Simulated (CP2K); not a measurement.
# C4H10S (isobutyl mercaptan): Pade/SZV-MOLOPT-SR-GTH (core potential)

What is the energy change on altering one bond length of C4H10S (isobutyl mercaptan) at Pade/SZV-MOLOPT-SR-GTH (core potential)? 

The results are computed with CP2K 2026.2.

1 further run of the same task is left out (set aside as unsound or not needed).

### Step 1. The molecule

The species is C4H10S (15 atoms), meant as a singlet with charge 0. SMILES: `CC(C)CS`. The shape is that of a PBE0-D4/def2-TZVP optimisation. This is one conformer, not always the lowest.

Bond lengths: C1–C2 1.522 Å, C2–C3 1.522 Å, C2–C4 1.524 Å, C4–S5 1.818 Å, C1–H6 1.092 Å, C1–H7 1.095 Å, C1–H8 1.092 Å, C2–H9 1.097 Å, C3–H10 1.093 Å, C3–H11 1.095 Å, C3–H12 1.092 Å, C4–H13 1.091 Å, C4–H14 1.094 Å, S5–H15 1.341 Å. Some angles: C1–C2–C3 110.9°, C1–C2–C4 112.1°, C3–C2–C4 109.4°, C2–C4–S5 110.7°, C1–C2–H9 108.5°, C3–C2–H9 108.3°, C4–C2–H9 107.6°, C2–C1–H6 112.0°, C2–C1–H7 110.5°, C2–C1–H8 110.7°.

### Step 2. A single-point energy at Pade/SZV-MOLOPT-SR-GTH (core potential)

qs.inp

```
&force_eval
  method Quickstep
  &dft
    basis_set_file_name BASIS_MOLOPT
    potential_file_name GTH_POTENTIALS
    ! Quickstep
    &qs
      method GPW
      eps_default 1.0E-10
    &end qs
    &mgrid
      cutoff 400
      rel_cutoff 50
      ngrids 4
    &end mgrid
    ! cluster boundary conditions
    &poisson
      periodic NONE
      poisson_solver MULTIPOLE
    &end poisson
    &scf
      scf_guess ATOMIC
      eps_scf 1.0E-06
      max_scf 30
      &ot
        minimizer DIIS
        preconditioner FULL_SINGLE_INVERSE
      &end ot
      &outer_scf
        eps_scf 1.0E-06
        max_scf 10
      &end outer_scf
    &end scf
    ! functional
    &xc
      &xc_functional PADE
      &end xc_functional
    &end xc
    ! extra output
    &print
      &moments
        periodic F
        reference COM
        max_moment 1
      &end moments
      &mo_cubes
        nlumo 3
        nhomo -1
        write_cube F
      &end mo_cubes
      &hirshfeld OFF
      &end hirshfeld
    &end print
  &end dft
  ! structure
  &subsys
    ! box in angstrom
    &cell
      abc 11 11.7 10.3
      periodic NONE
    &end cell
    &coord
      UNIT bohr
      C     -1.9955508    -1.2746203     1.6591795
      C      0.4389834    -0.0428968     0.7515441
      C      2.3884248    -2.0320225     0.0300466
      C     -0.0041574     1.7168162    -1.4838130
      S     -2.0378807     4.3363545    -0.5837364
      H     -3.3996173     0.1220763     2.2372468
      H     -2.8332664    -2.4209281     0.1545796
      H     -1.6304557    -2.5144696     3.2690372
      H      1.2150939     1.0966081     2.2999857
      H      4.1715704    -1.1710633    -0.5567133
      H      1.7016984    -3.2000622    -1.5327569
      H      2.7816769    -3.2866117     1.6217630
      H      1.7973185     2.4778089    -2.1393589
      H     -0.8792896     0.6699079    -3.0358450
      H     -1.8538213     5.6173999    -2.7635355
    &end coord
    &topology
      &center_coordinates
      &end center_coordinates
    &end topology
    &kind C
      basis_set SZV-MOLOPT-SR-GTH-q4
      potential GTH-PADE-q4
    &end kind
    &kind S
      basis_set SZV-MOLOPT-SR-GTH-q6
      potential GTH-PADE-q6
    &end kind
    &kind H
      basis_set SZV-MOLOPT-SR-GTH-q1
      potential GTH-PADE-q1
    &end kind
  &end subsys
&end force_eval
&global
  project qs
  run_type ENERGY
  print_level MEDIUM
&end global
```

On the command line:

```sh
$ OMP_NUM_THREADS=1 cp2k.psmp -i qs.inp -o qs.out
```

The log of the run, cut to the lines that bear on the results:

```text
CP2K| version string:                                       CP2K version 2026.2
[...]
 GLOBAL| Method name                                                        CP2K
[...]
 GLOBAL| Run type                                                         ENERGY
[...]
 DFT| Spin restricted Kohn-Sham (RKS) calculation                            RKS
 DFT| Multiplicity                                                             1
[...]
 DFT| Charge                                                                   0
[...]
 FUNCTIONAL| PADE:
 QS| Method:                                                                 GPW
[...]
 QS| Density cutoff [a.u.]:                                                200.0
[...]
 QS| Relative density cutoff [a.u.]:                                        25.0
[...]
                             - Atoms:                                         15
[...]
                             - Spherical basis functions:                     30
[...]
 Number of electrons:                                                         32
[...]
     1 OT DIIS     0.80E-01    0.5     0.18628990       -36.3767288916 -3.64E+01
[...]
    27 OT DIIS     0.80E-01    0.6     0.00000077       -38.5941145665 -7.58E-11
  *** SCF run converged in    27 steps ***
[...]
  Overlap energy of the core charge distribution:               0.00000503353583
  Self energy of the core charge distribution:                -90.04028715873642
  Core Hamiltonian energy:                                     28.57614911956015
  Hartree energy:                                              35.77419857635392
  Exchange-correlation energy:                                -12.90418013722263
  Total energy:                                               -38.59411456650916
[...]
                     Mulliken Population Analysis
 #  Atom  Element  Kind  Atomic population                           Net charge
       1     C        1          4.347383                             -0.347383
       2     C        1          4.093963                             -0.093963
       3     C        1          4.344752                             -0.344752
       4     C        1          4.310233                             -0.310233
       5     S        2          5.926046                              0.073954
       6     H        3          0.881709                              0.118291
       7     H        3          0.887648                              0.112352
       8     H        3          0.885633                              0.114367
       9     H        3          0.885659                              0.114341
      10     H        3          0.886364                              0.113636
      11     H        3          0.887184                              0.112816
      12     H        3          0.884731                              0.115269
[...]
  Dipole moment [Debye]
    X=  0.5107182E+00 Y= -0.1597980E+00 Z= -0.8188539E+00  Total=      0.9782076
[...]
 HOMO - LUMO gap [eV] :    7.178073
 ENERGY| Total FORCE_EVAL ( QS ) energy [hartree]            -38.594114566509155
[...]
```

Wall time 19 s (1 thread of Arm Neoverse V1, shared host); peak memory 0.87 GiB.

### Step 3. The distorted shape

gas.inp

```
&FORCE_EVAL
  METHOD QS
  &DFT
    BASIS_SET_FILE_NAME BASIS_MOLOPT
    POTENTIAL_FILE_NAME GTH_POTENTIALS
    &QS
      METHOD GPW
      EPS_DEFAULT 1.0E-10
    &END QS
    ! plane-wave cutoff in Ry
    &MGRID
      CUTOFF 400
      REL_CUTOFF 50
      NGRIDS 4
    &END MGRID
    ! cluster boundary conditions
    &POISSON
      PERIODIC NONE
      POISSON_SOLVER MULTIPOLE
    &END POISSON
    &SCF
      SCF_GUESS ATOMIC
      EPS_SCF 1.0E-06
      MAX_SCF 50
      &OT
        MINIMIZER DIIS
        PRECONDITIONER FULL_SINGLE_INVERSE
      &END OT
      &OUTER_SCF
        EPS_SCF 1.0E-06
        MAX_SCF 10
      &END OUTER_SCF
    &END SCF
    &XC
      &XC_FUNCTIONAL PADE
      &END XC_FUNCTIONAL
    &END XC
    &PRINT
      &MOMENTS
        PERIODIC F
        REFERENCE COM
        MAX_MOMENT 1
      &END MOMENTS
      &MO_CUBES
        NLUMO 3
        NHOMO -1
        WRITE_CUBE F
      &END MO_CUBES
      &HIRSHFELD OFF
      &END HIRSHFELD
    &END PRINT
  &END DFT
  ! atoms, cell and kinds
  &SUBSYS
    ! vacuum box
    &CELL
      ABC 11 11.7 10.3
      PERIODIC NONE
    &END CELL
    &COORD
      C     -1.117604    -0.764949     0.755092
      C      0.170696    -0.113149     0.274792
      C      1.202296    -1.165749    -0.107008
      C     -0.063804     0.818051    -0.908108
      S     -1.140004     2.204251    -0.431808
      H     -1.860604    -0.025849     1.060992
      H     -1.560904    -1.371549    -0.041108
      H     -0.924404    -1.421049     1.606992
      H      0.643000     0.580300     1.217100
      H      2.145896    -0.710149    -0.417508
      H      0.838896    -1.783849    -0.934008
      H      1.410396    -1.829649     0.735292
      H      0.889496     1.220751    -1.255008
      H     -0.526904     0.264051    -1.729408
      H     -1.042604     2.882151    -1.585308
    &END COORD
    &TOPOLOGY
      &CENTER_COORDINATES
      &END CENTER_COORDINATES
    &END TOPOLOGY
    &KIND C
      BASIS_SET SZV-MOLOPT-SR-GTH-q4
      POTENTIAL GTH-PADE-q4
    &END KIND
    &KIND S
      BASIS_SET SZV-MOLOPT-SR-GTH-q6
      POTENTIAL GTH-PADE-q6
    &END KIND
    &KIND H
      BASIS_SET SZV-MOLOPT-SR-GTH-q1
      POTENTIAL GTH-PADE-q1
    &END KIND
  &END SUBSYS
&END FORCE_EVAL
&GLOBAL
  PROJECT_NAME gas
  RUN_TYPE ENERGY
  PRINT_LEVEL MEDIUM
&END GLOBAL
```

On the command line:

```sh
$ OMP_NUM_THREADS=1 cp2k.psmp gas.inp > gas.out
```

The log of the run, cut to the lines that bear on the results:

```text
CP2K| version string:                                       CP2K version 2026.2
[...]
 GLOBAL| Method name                                                        CP2K
[...]
 GLOBAL| Run type                                                         ENERGY
[...]
 DFT| Spin restricted Kohn-Sham (RKS) calculation                            RKS
 DFT| Multiplicity                                                             1
[...]
 DFT| Charge                                                                   0
[...]
 FUNCTIONAL| PADE:
 QS| Method:                                                                 GPW
[...]
 QS| Density cutoff [a.u.]:                                                200.0
[...]
 QS| Relative density cutoff [a.u.]:                                        25.0
[...]
                             - Atoms:                                         15
[...]
                             - Spherical basis functions:                     30
[...]
 Number of electrons:                                                         32
[...]
     1 OT DIIS     0.80E-01    0.5     0.18871267       -36.3327627519 -3.63E+01
[...]
    28 OT DIIS     0.80E-01    0.6     0.00000082       -38.5777959759 -8.76E-11
  *** SCF run converged in    28 steps ***
[...]
  Overlap energy of the core charge distribution:               0.00000455231309
  Self energy of the core charge distribution:                -90.04028715873642
  Core Hamiltonian energy:                                     28.49838434182315
  Hartree energy:                                              35.83285978706891
  Exchange-correlation energy:                                -12.86875749838075
  Total energy:                                               -38.57779597591203
[...]
  Dipole moment [Debye]
    X=  0.5031549E+00 Y= -0.1643757E+00 Z= -0.8248364E+00  Total=      0.9800711
[...]
 HOMO - LUMO gap [eV] :    7.115983
 ENERGY| Total FORCE_EVAL ( QS ) energy [hartree]            -38.577795975912032
[...]
```

It took 19 s on 1 thread of Arm Neoverse V1, shared host; peak memory 0.87 GiB.

### Step 4. What came out

Level: Pade/SZV-MOLOPT-SR-GTH (core potential).

| quantity | value |
| --- | --- |
| first shape: total energy | -38.59411 Eh |
| first shape: dipole moment | 0.98 D |
| first shape: HOMO energy | -1.62 eV |
| first shape: LUMO energy | 5.56 eV |
| first shape: HOMO–LUMO gap | 7.18 eV |
| distorted shape: total energy | -38.57780 Eh |
| distorted shape: dipole moment | 0.98 D |
| distorted shape: HOMO energy | -1.61 eV |
| distorted shape: LUMO energy | 5.50 eV |
| distorted shape: HOMO–LUMO gap | 7.12 eV |
| energy change with the C2–H9 bond stretched from 1.097 to 1.262 Å | 0.444 eV |

With the C2–H9 bond stretched from 1.097 to 1.262 Å the energy rises by 0.44 eV (10.2 kcal/mol). The first shape isn't relaxed at this level, so the change isn't measured from a minimum. The minimal basis adds a large error of its own.
